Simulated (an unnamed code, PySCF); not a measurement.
Species: SiH₂ (charge 0, triplet). SMILES: [SiH2]
Geometry: optimised at B3LYP-D3(BJ)/def2-TZVP (unnamed code).

Quantity: vertical ionisation energy (to the doublet state of charge +1; each state is the SCF solution reached for its spin), in eV. Frozen core in correlated methods unless marked; unrestricted references for open shells; no spin-orbit coupling. No relativistic terms. Basis-set limits of correlation are two-point, X^-3; Hartree-Fock from the larger set.

```csv
level,program,vertical ionisation energy (eV)
HF/aug-cc-pV(D+d)Z,unnamed code,7.70
HF/aug-cc-pV(Q+d)Z,unnamed code,7.70
HF/def2-QZVPPD,unnamed code,7.70
r2SCAN/def2-TZVPD,unnamed code,8.38
M06-2X/def2-TZVPD,PySCF,8.09
wB97M-V/def2-TZVPD,unnamed code,7.98
MP2/aug-cc-pV(Q+d)Z,unnamed code,(withheld)
"CCSD/CBS(aug-cc-pV(T+d)Z,aug-cc-pV(Q+d)Z)",unnamed code,8.17
CCSD(T)/def2-SVPD,unnamed code,(withheld)
"CCSD(T)/CBS(aug-cc-pV(T+d)Z,aug-cc-pV(Q+d)Z)",unnamed code,(withheld)
```

Task: What belongs in the gaps?

Result: 
- MP2/aug-cc-pV(Q+d)Z, vertical ionisation energy (eV): 8.12
- CCSD(T)/def2-SVPD, vertical ionisation energy (eV): 8.10
- CCSD(T)/CBS(aug-cc-pV(T+d)Z,aug-cc-pV(Q+d)Z), vertical ionisation energy (eV): 8.21
